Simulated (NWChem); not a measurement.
Molecule: phenol (C6H6O); SMILES c1cc(O)ccc1

```xyz
13

O     -0.0645    -2.2967     0.0000
C     -0.0088    -0.9477     0.0000
C     -1.2185    -0.2438     0.0000
C     -1.2100     1.1470     0.0000
C     -0.0064     1.8549     0.0000
C      1.1955     1.1504     0.0000
C      1.1999    -0.2435     0.0000
H      0.8308    -2.6511     0.0000
H     -2.1524    -0.8095     0.0000
H     -2.1605     1.6867     0.0000
H     -0.0069     2.9469     0.0000
H      2.1472     1.6880     0.0000
H      2.1477    -0.7918     0.0000
```
Atoms are numbered in this order, from 1.

All runs: NWChem. Pople sets run with spherical d functions. Medium grid unless said otherwise, to which SCAN and Minnesota functionals are sensitive. All runs use the structure optimised with PBE0/def2-SVP.

Task: Among these, which level gives the lowest value of “highest occupied level (eV)”?
(A) TPSSh/6-31G*
(B) LRC-wPBEh/6-31G*
(C) r2SCAN/6-31G*
(D) TPSS/6-31G*

Result: B, LRC-wPBEh/6-31G*. Values: LRC-wPBEh/6-31G* -7.99; TPSSh/6-31G* -5.55; r2SCAN/6-31G* -5.35; TPSS/6-31G* -5.10
